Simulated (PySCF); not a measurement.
PySCF input (TPSS/def2-TZVPD):

```python
from pyscf import gto, scf, dft

mol = gto.M(
    atom='''
    N     0.01342490   -0.00536040   -0.32055228
    O     1.05220958    0.29165239    0.17971679
    O    -1.06395637   -0.28696204    0.10076646
    ''',
    basis='def2-tzvpd',
    charge=0,
    spin=1,
    verbose=4,
)

mf = dft.UKS(mol, xc='tpss').density_fit(auxbasis='def2-universal-jkfit')
mf.grids.level = 3
mf.conv_tol = 1e-9
mf.max_cycle = 100
mf.max_memory = 1500
mf.kernel()
if not mf.converged:
    mf = mf.newton()
    mf.kernel(mf.make_rdm1())
for _ in range(2):
    mo, _, stable, _ = mf.stability(return_status=True)
    if stable:
        break
    mf.kernel(mf.make_rdm1(mo, mf.mo_occ))
mf.analyze()
```

End of the output:

```
Extra cycle  E= -205.207363052459  delta_E= 1.98e-11  |g|= 1.1e-05  |ddm|= 8.3e-06
converged SCF energy = -205.207363052459  <S^2> = 0.75257997  2S+1 = 2.0025783
uhf_internal: lowest eigs of H = [0.24414003 0.26870697 0.28706849]
<class 'pyscf.df.df_jk.DFUKS'> wavefunction is stable in the internal stability analysis
**** SCF Summaries ****
Total Energy =                        -205.207363052459129
Nuclear Repulsion Energy =              65.206724487779567
One-electron Energy =                 -409.330322607588243
Two-electron Energy =                  138.916235067349533
Two-electron Coulomb Energy =          162.921367021316541
DFT Exchange-Correlation Energy =      -24.005131953967016
HOMO-LUMO gap [eV] =                     1.770992881984566
**** MO energy ****
                             alpha | beta                alpha | beta
MO #1   energy= -18.996684405869   | -18.9878699688667  occ= 1 | 1
MO #2   energy= -18.9966829810535  | -18.9878682697033  occ= 1 | 1
MO #3   energy= -14.3345839661744  | -14.3246514969371  occ= 1 | 1
MO #4   energy= -1.21346098235335  | -1.19864235928726  occ= 1 | 1
MO #5   energy= -1.07154762685741  | -1.05523259673416  occ= 1 | 1
MO #6   energy= -0.624714643560736 | -0.599415598213142 occ= 1 | 1
MO #7   energy= -0.528319293105345 | -0.516939481972763 occ= 1 | 1
MO #8   energy= -0.526108593372164 | -0.508702567415756 occ= 1 | 1
MO #9   energy= -0.524916265564102 | -0.490790951202216 occ= 1 | 1
MO #10  energy= -0.34669926429585  | -0.341003943790178 occ= 1 | 1
MO #11  energy= -0.33856351186665  | -0.311228509039173 occ= 1 | 1
MO #12  energy= -0.242726087686755 | -0.177643299155406 occ= 1 | 0
MO #13  energy= -0.122996234712446 | -0.108244153372993 occ= 0 | 0
MO #14  energy= 0.0249712210582043 | 0.0328346900173718 occ= 0 | 0
MO #15  energy= 0.0474653454055328 | 0.0499255389883844 occ= 0 | 0
MO #16  energy= 0.047838205632372  | 0.0563482007892306 occ= 0 | 0
MO #17  energy= 0.0535704691538345 | 0.0577708843730653 occ= 0 | 0
MO #18  energy= 0.0923306267799583 | 0.0972851739277657 occ= 0 | 0
MO #19  energy= 0.101736793865316  | 0.106588613391301  occ= 0 | 0
MO #20  energy= 0.105009680570054  | 0.106771818223516  occ= 0 | 0
MO #21  energy= 0.161798266902489  | 0.172372513135657  occ= 0 | 0
MO #22  energy= 0.19204607765352   | 0.195571810475372  occ= 0 | 0
MO #23  energy= 0.224490894143344  | 0.23472562088062   occ= 0 | 0
MO #24  energy= 0.248547375400982  | 0.253934751326088  occ= 0 | 0
MO #25  energy= 0.265151607771452  | 0.270749849831134  occ= 0 | 0
MO #26  energy= 0.33454804927602   | 0.339340254475766  occ= 0 | 0
MO #27  energy= 0.350262787692525  | 0.354989789126629  occ= 0 | 0
MO #28  energy= 0.356784137582529  | 0.366562737379314  occ= 0 | 0
MO #29  energy= 0.366270799815396  | 0.373991747850894  occ= 0 | 0
MO #30  energy= 0.379348510589035  | 0.381563475203666  occ= 0 | 0
MO #31  energy= 0.390731407744181  | 0.393494698763763  occ= 0 | 0
MO #32  energy= 0.408452504202453  | 0.413788693002419  occ= 0 | 0
MO #33  energy= 0.415777777570793  | 0.418956858026728  occ= 0 | 0
MO #34  energy= 0.420393260293402  | 0.423967222180756  occ= 0 | 0
MO #35  energy= 0.441166206280819  | 0.45559198547928   occ= 0 | 0
MO #36  energy= 0.467798017633708  | 0.476652580012779  occ= 0 | 0
MO #37  energy= 0.503023250269072  | 0.509822035757436  occ= 0 | 0
MO #38  energy= 0.514812052746648  | 0.525477830365921  occ= 0 | 0
MO #39  energy= 0.530989532328136  | 0.537246700652918  occ= 0 | 0
MO #40  energy= 0.542319931330537  | 0.551912601795456  occ= 0 | 0
MO #41  energy= 0.55192041064079   | 0.553216291158696  occ= 0 | 0
MO #42  energy= 0.627074872436896  | 0.637900569043322  occ= 0 | 0
MO #43  energy= 0.641697876916115  | 0.649265571331548  occ= 0 | 0
MO #44  energy= 0.827077951776418  | 0.83327346637253   occ= 0 | 0
MO #45  energy= 0.857092489102053  | 0.862276302270327  occ= 0 | 0
MO #46  energy= 0.879181615835506  | 0.88845396497061   occ= 0 | 0
MO #47  energy= 0.920804634217679  | 0.928537200432748  occ= 0 | 0
MO #48  energy= 0.924847225845952  | 0.933459360224232  occ= 0 | 0
MO #49  energy= 0.925390239309322  | 0.935433139086408  occ= 0 | 0
MO #50  energy= 1.10284772082627   | 1.12172374598884   occ= 0 | 0
MO #51  energy= 1.1128817713933    | 1.12693917306168   occ= 0 | 0
MO #52  energy= 1.17401676631537   | 1.18493253236296   occ= 0 | 0
MO #53  energy= 1.20366176573694   | 1.20858116371879   occ= 0 | 0
MO #54  energy= 1.20485677634755   | 1.21214013436276   occ= 0 | 0
MO #55  energy= 1.40576037843869   | 1.42148924385778   occ= 0 | 0
MO #56  energy= 1.49212972132826   | 1.50962429986339   occ= 0 | 0
MO #57  energy= 1.60046791222496   | 1.60941761386257   occ= 0 | 0
MO #58  energy= 1.63382276584396   | 1.64267179114545   occ= 0 | 0
MO #59  energy= 1.66732447994846   | 1.68549980313729   occ= 0 | 0
MO #60  energy= 1.77141256021098   | 1.78816549333422   occ= 0 | 0
MO #61  energy= 1.81943307075637   | 1.83143060441388   occ= 0 | 0
MO #62  energy= 2.0012961105782    | 2.02728886463792   occ= 0 | 0
MO #63  energy= 2.05527852420224   | 2.09882700077727   occ= 0 | 0
MO #64  energy= 2.12383860548973   | 2.13285706518674   occ= 0 | 0
MO #65  energy= 2.13029950317551   | 2.14366315980462   occ= 0 | 0
MO #66  energy= 2.15880246458946   | 2.17003798582926   occ= 0 | 0
MO #67  energy= 2.24366869197551   | 2.25587448267135   occ= 0 | 0
MO #68  energy= 2.42028842125887   | 2.43743106041507   occ= 0 | 0
MO #69  energy= 2.50841888039815   | 2.52920216290921   occ= 0 | 0
MO #70  energy= 2.73437668004352   | 2.74380570011874   occ= 0 | 0
MO #71  energy= 2.85987433936487   | 2.87247801804275   occ= 0 | 0
MO #72  energy= 2.86355837363466   | 2.88456930117924   occ= 0 | 0
MO #73  energy= 2.9716318282648    | 2.98259226947371   occ= 0 | 0
MO #74  energy= 3.16543528096549   | 3.18492772590155   occ= 0 | 0
MO #75  energy= 3.22972756094629   | 3.24506829847326   occ= 0 | 0
MO #76  energy= 3.25712213823042   | 3.27529379375903   occ= 0 | 0
MO #77  energy= 3.68096875421782   | 3.70542325147826   occ= 0 | 0
MO #78  energy= 3.68442458355075   | 3.70580931050511   occ= 0 | 0
MO #79  energy= 3.68891523699149   | 3.71296523844345   occ= 0 | 0
MO #80  energy= 3.78358734058283   | 3.79971123951962   occ= 0 | 0
MO #81  energy= 3.90618057677843   | 3.91610484426025   occ= 0 | 0
MO #82  energy= 4.154501130279     | 4.17392050316895   occ= 0 | 0
MO #83  energy= 4.25215162659545   | 4.26772057514771   occ= 0 | 0
MO #84  energy= 4.39388356974084   | 4.43389270616874   occ= 0 | 0
MO #85  energy= 4.46281115296898   | 4.4960796145357    occ= 0 | 0
MO #86  energy= 4.50804636478077   | 4.52483552509317   occ= 0 | 0
MO #87  energy= 4.52026109113729   | 4.53934369056259   occ= 0 | 0
MO #88  energy= 4.60185867027386   | 4.63454040204799   occ= 0 | 0
MO #89  energy= 4.97150078284196   | 4.99128011544247   occ= 0 | 0
MO #90  energy= 5.01033819801943   | 5.02757612879172   occ= 0 | 0
MO #91  energy= 5.03807020478873   | 5.0540360461968    occ= 0 | 0
MO #92  energy= 5.06401227447585   | 5.08426758455673   occ= 0 | 0
MO #93  energy= 5.07748873023729   | 5.09513133983992   occ= 0 | 0
MO #94  energy= 5.08376399646745   | 5.09774811289825   occ= 0 | 0
MO #95  energy= 5.35519167756777   | 5.3795080583244    occ= 0 | 0
MO #96  energy= 5.45633634976591   | 5.46872299398861   occ= 0 | 0
MO #97  energy= 5.51449889239276   | 5.52855622689662   occ= 0 | 0
MO #98  energy= 5.53472944862195   | 5.55798346269087   occ= 0 | 0
MO #99  energy= 6.06600771489872   | 6.09924202104012   occ= 0 | 0
MO #100 energy= 6.219438564728     | 6.2319062250384    occ= 0 | 0
MO #101 energy= 6.265826313778     | 6.29825012643041   occ= 0 | 0
MO #102 energy= 6.29003068562115   | 6.31828795421676   occ= 0 | 0
MO #103 energy= 6.29466844853189   | 6.32252545857525   occ= 0 | 0
MO #104 energy= 6.31685781144983   | 6.34538173797803   occ= 0 | 0
[...]
```

It need not be the lowest isomer of its formula.
